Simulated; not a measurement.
The input, for the program:

```yaml
crystal:
  periodic: [false, false, false]
  atoms:
    - {symbol: P, position_ang: [0.000000, 0.000000, 0.000000]}
    - {symbol: H, position_ang: [0.000000, 0.000000, 3.193000]}
basis:
  gaussian: {orbitals: aug-cc-pVDZ}
magnetization: {spin_polarized: false, initial_magnetization: 2}
correlation: {method: fic_mrcisd_q, electrons: valence}
output: {forces: true}
```

```sh
$ dft run in.yaml --threads 1 --pin off --events-out ev --progress --plain --max-ram 2393MiB
```

Task: How does this run end?

Result: Refused. The input was made wrong on purpose (method needs an active space), so the run isn't a sound calculation of what was asked.
```
Error: this correlation method needs an active space: name one as the reference
```

Timing: the CCSD(T)/aug-cc-pVDZ run behind this (2 atoms in its input) lasted 0.03 s of wall time on one thread of Intel Xeon at 2.5 GHz. The host was shared, and the program was a development build.
